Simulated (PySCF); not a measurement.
Computational details: geometry from GFN2-xTB, NMR shieldings at PBE0/pcSseg-1/GIAO, in PySCF 2.14 (non-relativistic Hamiltonian, single conformer, rapidly exchanging positions averaged, no solvent).

Scale: 1H (31.72 ppm), 13C (186.93 ppm) against TMS (reference shieldings calculated alike). Shifts are as computed. Against solution values, carbons near 30 ppm lie about +3 ppm off and those near 130 ppm about +5 ppm; carbons on Cl a further +6 ppm. Of 1211 compounds with measured shifts, 218 miss one by over three times the rms of a fit or turn the order of signals round; such compounds aren't used in these exercises. Carbons bonded to Cl come out too deshielded.

(1) Order these molecules by the shift of their most shielded carbon-bound hydrogen, lowest δ first.
A. FC(F)=C(F)[C@@H]1C[C@]12C[C@@]2(F)Cl
B. c1ccc2nccnc2c1
C. C=C(C#CC(F)(F)F)C=O
D. C=CCn1ncc([SiH3])n1

(2) Order these molecules by the shift of their most deshielded carbon-bound hydrogen, lowest δ first.
A. C=C[P@@H](=O)c1ccccc1F
B. c1ccc2nccnc2c1
C. C=CCn1ncc([SiH3])n1
D. C=C(C#CC(F)(F)F)C=O
E. FC(F)=C(F)[C@@H]1C[C@]12C[C@@]2(F)Cl

(3) How many 13C and 1H signals does each give (equivalence by symmetry and fast rotation, but not about amide C–N or C=N bonds)? `C=C[P@@H](=O)c1ccccc1F`, `FC(F)=C(F)[C@@H]1C[C@]12C[C@@]2(F)Cl`, `C=C(C#CC(F)(F)F)C=O`, `c1ccc2nccnc2c1`, `C=CCn1ncc([SiH3])n1`

Results:

(1) A (1.37 ppm, hydrogen on a three-membered-ring carbon), D (5.14 ppm, hydrogen on an allylic sp3 CH2 bonded to N), C (6.78 ppm, hydrogen on a β carbon of a C=C–C=O unit), B (8.20 ppm, hydrogen on an aromatic CH).

(2) E (2.53 ppm, hydrogen on a three-membered-ring carbon), C (7.86 ppm, hydrogen on an aromatic CH next to a ring nitrogen), A (8.28 ppm, hydrogen on an aromatic CH), B (9.10 ppm, hydrogen on an aromatic CH next to a ring nitrogen), D (9.70 ppm, hydrogen on an aldehyde carbonyl carbon).

(3) C=C[P@@H](=O)c1ccccc1F: 8 C, 8 H; FC(F)=C(F)[C@@H]1C[C@]12C[C@@]2(F)Cl: 7 C, 5 H; C=C(C#CC(F)(F)F)C=O: 6 C, 3 H; c1ccc2nccnc2c1: 4 C, 3 H; C=CCn1ncc([SiH3])n1: 5 C, 6 H.

Cost: 5 timed runs behind this (PBE0/pcSseg-1 NMR shielding; inputs of 13 to 19 atoms) took 32 s to 2.2 min of wall time each (median 39 s), on one thread of Arm Neoverse V1 or Intel Xeon Platinum 8488C (where recorded). Some hosts were shared with other jobs, which can slow a run.
